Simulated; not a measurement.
The input, for the program:

```yaml
crystal:
  periodic: [false, false, false]
  atoms:
    - {symbol: Co, position_ang: [0.000000, -0.311300, 0.000000]}
    - {symbol: N, position_ang: [0.000000, 0.654898, -1.300137]}
    - {symbol: N, position_ang: [0.000000, 0.654898, 1.300137]}
basis:
  gaussian: {orbitals: def2-SVP}
magnetization: {spin_polarized: true, initial_magnetization: 5}
correlation: {method: ccsdt_q, electrons: outside_noble_gas}
```

```sh
$ dft run in.yaml --threads 2 --pin off --events-out ev --progress --plain --max-ram 24576MiB --backend cuda --devices 0, --max-vram 18GiB
```

**Question.** Roughly how long does this take on 2 threads of AMD EPYC 7R13 with a shared H100 80 GB, shared host, and how much host memory?

**Answer.** 58 s wall and 0.95 GiB.

```
1145 factors; integrals over basis functions are off by at most 1.1e-7 eV
mean field evaluation 1: about -40530.2832 eV, gradient 2.2e1 eV
mean field evaluation 2: about -40530.5834 eV, gradient 2.2e1 eV
mean field evaluation 4: about -40532.9692 eV, gradient 6.9e0 eV
mean field evaluation 8: about -40535.5874 eV, gradient 4.9e0 eV
mean field evaluation 16: about -40536.9070 eV, gradient 8.7e-3 eV
mean field evaluation 32: about -40536.9760 eV, gradient 5.6e-3 eV
mean field evaluation 64: about -40533.6511 eV, gradient 3.8e0 eV
mean field evaluation 96: about -40534.8095 eV, gradient 4.9e0 eV
mean field evaluation 128: about -40536.5751 eV, gradient 3.9e-1 eV
mean field evaluation 160: about -40530.2832 eV, gradient 2.2e1 eV
...
cycle  33  -16.22052716 eV  change    3.6e-6 eV  update   3.1e-6
cycle  34  -16.22052465 eV  change    2.5e-6 eV  update   2.3e-6
cycle  35  -16.22052101 eV  change    3.6e-6 eV  update   1.6e-6
cycle  36  -16.22051904 eV  change    2.0e-6 eV  update   1.2e-6
cycle  37  -16.22051835 eV  change    7.0e-7 eV  update   8.3e-7
cycle  38  -16.22051895 eV  change   -6.0e-7 eV  update   6.0e-7
cycle  39  -16.22052001 eV  change   -1.1e-6 eV  update   4.3e-7
cycle  40  -16.22052138 eV  change   -1.4e-6 eV  update   3.0e-7
cycle  41  -16.22052231 eV  change   -9.3e-7 eV  update   2.1e-7
cycle  42  -16.22052280 eV  change   -4.9e-7 eV  update   1.4e-7
perturbative correction -0.45333348 eV, -0.0166596980 hartree
Total energy: -40553.58085544 eV, -1490.3166082332 hartree
```
